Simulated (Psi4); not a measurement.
# H2SO4 (sulfuric acid): wB97X/cc-pVDZ

What is the vertical singlet–triplet gap of H2SO4 (sulfuric acid) at wB97X/cc-pVDZ? 

Program for the calculation: Psi4 1.11.

6 further runs of the same task are left out: 3 that didn't finish, 3 set aside as unsound or not needed. Runs told in other sessions of the task aren't counted.

## (1) The structure to begin with

H2SO4 has 7 atoms, charge 0, and is taken as a singlet. As SMILES, `O=S(=O)(O)O`. Geometry: relaxed at PBE0-D4/def2-TZVP. This is one conformer, not always the lowest.

Bond lengths: O1–S2 1.416 Å, S2–O3 1.416 Å, S2–O4 1.580 Å, S2–O5 1.580 Å, O4–H6 0.967 Å, O5–H7 0.967 Å. Angles: O1–S2–O3 123.9°, O1–S2–O4 105.7°, O1–S2–O5 108.7°, O3–S2–O4 108.7°, O3–S2–O5 105.7°, O4–S2–O5 102.2°, S2–O4–H6 108.9°, S2–O5–H7 108.9°.

## (2) The energy at wB97X/cc-pVDZ

h2o4s.in

```
memory 2200 mb

molecule {
  0 1
  O
  S 1 r2
  O 2 r3 1 a3
  O 2 r4 1 a4 3 d4
  O 2 r5 1 a5 4 d5
  H 4 r6 2 a6 1 d6
  H 5 r7 2 a7 1 d7

  r2 = 1.41595
  r3 = 1.415959
  a3 = 123.94374
  r4 = 1.580265
  a4 = 105.66845
  d4 = -126.11875
  r5 = 1.580273
  a5 = 108.66502
  d5 = -109.06303
  r6 = 0.967215
  a6 = 108.85249
  d6 = 162.33265
  r7 = 0.967214
  a7 = 108.85201
  d7 = 27.35242
  symmetry c1
}

set globals {
  basis cc-pVDZ
  reference rks
  puream true
  e_convergence 1e-09
  d_convergence 1e-08
  scf_type pk
  dft_radial_points 99
  dft_spherical_points 590
}

e_tot, wfn = energy('wb97x', return_wfn=True)
oeprop(wfn, 'LOWDIN_CHARGES', 'MULLIKEN_CHARGES', 'WIBERG_LOWDIN_INDICES')
```

Launch:

```console
$ psi4 -n 1 h2o4s.in h2o4s.out
```

h2o4s.out:

```text
[...]
  Running in c1 symmetry.
[...]
  Nuclear repulsion =  290.956771368156012
[...]
  Multiplicity = 1
[...]
  Nalpha       = 25
  Nbeta        = 25
[...]
    Number of basis functions: 84
[...]
   @RKS iter   1:  -699.77169214106652    6.39171e-01   1.17324e-02 DIIS/ADIIS
[...]
   @RKS iter  12:  -700.13907168397850    3.41061e-13   5.09412e-09 DIIS
[...]
    Orbital Energies [Eh]
    ---------------------
    Doubly Occupied:
       1A    -89.153177     2A    -19.287281     3A    -19.287269
       4A    -19.224349     5A    -19.224337     6A     -8.295923
       7A     -6.258295     8A     -6.257548     9A     -6.256264
      10A     -1.349425    11A     -1.217292    12A     -1.193060
      13A     -1.179047    14A     -0.820033    15A     -0.750397
      16A     -0.648244    17A     -0.634821    18A     -0.602986
      19A     -0.551294    20A     -0.532289    21A     -0.494578
      22A     -0.484500    23A     -0.444826    24A     -0.443793
      25A     -0.427857
[...]
  @RKS Final Energy:  -700.13907168397850
   => Energetics <=
    Nuclear Repulsion Energy =            290.9567713681560122
    One-Electron Energy =               -1541.8411141386868621
    Two-Electron Energy =                 595.6755508395708603
    DFT Exchange-Correlation Energy =     -44.9302797530185529
    Empirical Dispersion Energy =           0.0000000000000000
    VV10 Nonlocal Energy =                  0.0000000000000000
    Total Energy =                       -700.1390716839785000
[...]
 Multipole Moments:
 ------------------------------------------------------------------------------------
     Multipole            Electronic (a.u.)      Nuclear  (a.u.)        Total (a.u.)
 ------------------------------------------------------------------------------------
 L = 1.  Multiply by 2.5417464519 to convert [e a0] to [Debye]
 Dipole X            :         -0.0000291            0.0000091           -0.0000199
 Dipole Y            :         -0.7589532            1.8671821            1.1082290
 Dipole Z            :         -0.4040439            0.9939784            0.5899345
 Magnitude           :                                                    1.2554657
[...]
  Mulliken Charges: (a.u.)
   Center  Symbol    Alpha    Beta     Spin     Total
       1     O     4.20000  4.20000  0.00000 -0.40000
       2     S     7.50867  7.50867  0.00000  0.98266
       3     O     4.20001  4.20001  0.00000 -0.40001
       4     O     4.14249  4.14249  0.00000 -0.28497
       5     O     4.14249  4.14249  0.00000 -0.28498
       6     H     0.40317  0.40317  0.00000  0.19365
       7     H     0.40317  0.40317  0.00000  0.19365
   Total alpha = 25.00000, Total beta = 25.00000, Total charge =  0.00000
  Lowdin Charges: (a.u.)
[...]
```

Run time: 34 s. Hardware: 1 thread of Intel Xeon Platinum 8259CL at 2.50GHz (Skylake/Cascade Lake), shared host; peak memory 1.3 GiB.

## (3) The triplet, same level

calc.py

```python
import psi4

psi4.set_memory(2200000000)
psi4.set_num_threads(1)
psi4.core.set_output_file('run.log', False)

molecule = psi4.geometry("""
0 3
O
S 1 1.41595
O 2 1.415959 1 123.94374
O 2 1.580265 1 105.66845 3 -126.11875
O 2 1.580273 1 108.66502 4 -109.06303
H 4 0.967215 2 108.85249 1 162.33265
H 5 0.967214 2 108.85201 1 27.35242
symmetry c1
no_reorient
no_com
""")

psi4.set_options({
    'basis': 'cc-pVDZ',
    'reference': 'uks',
    'puream': True,
    'e_convergence': 1e-09,
    'd_convergence': 1e-08,
    'scf_type': 'pk',
    'dft_radial_points': 99,
    'dft_spherical_points': 590,
    'maxiter': 100,
})

E = psi4.energy("WB97X", molecule=molecule)
print(f'WB97X energy: {E:.10f} Eh')
```

Launch:

```console
$ python calc.py
```

run.log:

```text
[...]
  Running in c1 symmetry.
[...]
  Nuclear repulsion =  290.956771368156012
[...]
  Multiplicity = 3
[...]
  Nalpha       = 26
  Nbeta        = 24
[...]
    Number of basis functions: 84
[...]
   @UKS iter   1:  -699.52399119074380    8.86872e-01   1.00609e-02 DIIS/ADIIS
[...]
   @UKS iter  54:  -699.80987364843133    1.60298e-11   7.47883e-09 DIIS
[...]
   @S^2 Observed:                2.013029281E+00
[...]
    Orbital Energies [Eh]
    ---------------------
    Alpha Occupied:
       1A    -89.148347     2A    -19.299702     3A    -19.299686
       4A    -19.294862     5A    -19.294848     6A     -8.299175
       7A     -6.259982     8A     -6.259215     9A     -6.258836
      10A     -1.388155    11A     -1.252348    12A     -1.231969
      13A     -1.230942    14A     -0.843010    15A     -0.763632
      16A     -0.705432    17A     -0.679210    18A     -0.629194
      19A     -0.607835    20A     -0.564250    21A     -0.548109
      22A     -0.530912    23A     -0.512401    24A     -0.509979
      25A     -0.480775    26A     -0.112726
    Alpha Virtual:
[...]
  @UKS Final Energy:  -699.80987364843133
   => Energetics <=
    Nuclear Repulsion Energy =            290.9567713681560122
    One-Electron Energy =               -1540.3313635618442277
    Two-Electron Energy =                 594.4390092649802000
    DFT Exchange-Correlation Energy =     -44.8742907197233691
    Empirical Dispersion Energy =           0.0000000000000000
    VV10 Nonlocal Energy =                  0.0000000000000000
    Total Energy =                       -699.8098736484313349
  UHF NO Occupations:
  HONO-2 :   24  A 1.9967296
  HONO-1 :   25  A 1.0000000
[...]
 Multipole Moments:
 ------------------------------------------------------------------------------------
     Multipole            Electronic (a.u.)      Nuclear  (a.u.)        Total (a.u.)
 ------------------------------------------------------------------------------------
 L = 1.  Multiply by 2.5417464519 to convert [e a0] to [Debye]
 Dipole X            :         -0.0001724            0.0000091           -0.0001633
 Dipole Y            :         -1.7021060            1.8671821            0.1650761
 Dipole Z            :         -0.9060345            0.9939784            0.0879439
 Magnitude           :                                                    0.1870409
[...]
```

On the terminal:

```text
WB97X energy: -699.8098736484 Eh
```

It took 1.9 min on 1 thread of Intel Xeon Platinum 8259CL at 2.50GHz (Skylake/Cascade Lake), shared host; peak memory 1.3 GiB.

## (4) Summary of results

At wB97X/cc-pVDZ:

```
                                        quantity          value
                           singlet: total energy  -700.13907 Eh
                          singlet: dipole moment         3.19 D
                            singlet: HOMO energy      -11.64 eV
                            singlet: LUMO energy        3.08 eV
                          singlet: HOMO–LUMO gap       14.72 eV
                           triplet: total energy  -699.80987 Eh
                          triplet: dipole moment         0.48 D
     triplet: HOMO energy (highest over α and β)       -3.07 eV
                                   triplet: ⟨S²⟩          2.013
vertical energy of the triplet above the singlet       8.958 eV
```

What this shows: At this shape the triplet lies 8.96 eV (207 kcal/mol) above the singlet. 
